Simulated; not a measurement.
# fcc Au

Computed with PBE (PAW).

Run with plane-wave cutoff 500 eV, 26×26×1 k mesh (along the axes of the cell as run), Fermi–Dirac smearing 0.1 eV, scalar-relativistic PAW data made under PBE.

Cell: relaxed at this level.

- surface energy of the (100) face: 0.88 J/m²
- work function of the (100) face: 5.08 eV

The slab of 6 atoms is relaxed and unreconstructed.

Spin–orbit coupling is not included; it can shift volumes and moduli of such heavy elements.

Static lattice: no zero-point or thermal effects.

Cost on a shared machine: very roughly 7 core-minutes.

The program is an electronic-structure code.
